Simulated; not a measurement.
Program: an electronic-structure code.

The input (input.yaml):

```yaml
crystal:
  periodic: [false, false, false]
  atoms:
    - { symbol: C, position_ang: [-0.135922, 0.000427, -1.657453] }
    - { symbol: H, position_ang: [-1.032947, -0.150908, -1.05329] }
    - { symbol: H, position_ang: [-0.410499, 0.034043, -2.7141] }
    - { symbol: H, position_ang: [0.559711, -0.824581, -1.489587] }
    - { symbol: H, position_ang: [0.339129, 0.944126, -1.375518] }
    - { symbol: C, position_ang: [0.170962, -0.003184, 2.071458] }
    - { symbol: O, position_ang: [0.206165, 0.902508, 2.922945] }
    - { symbol: H, position_ang: [-0.698539, -0.705741, 1.956845] }
    - { symbol: H, position_ang: [1.001941, -0.19659, 1.3389] }
basis:
  gaussian: { orbitals: STO-3G }
hamiltonian:
  xc: r2scanh
  dispersion: d4
md:
  timestep: 2.5
  n_steps: 25
  ensemble: npt_langevin
  temperature: 50.0
  initial_velocities: maxwell_boltzmann
  seed: 306154
  friction: 0.001
  pressure: 1.0
```

Run as:

```bash
$ dft run input.yaml --threads 1 --pin off --max-ram 2048MiB --backend cpu --events-out ev --progress --plain --runs-dir out
```

Q: What does the program answer?

A: The input was rejected before any iteration.

```
Error: invalid value for `basis.gaussian`: such a run doesn't read md.pressure; remove what it names
```

Time and hardware: the r2SCANh-D4/STO-3G dynamics run behind this (9 atoms in its input) lasted 0.03 s of wall time on one thread of Arm Neoverse V1. The host was shared with other jobs. The program was a development build.
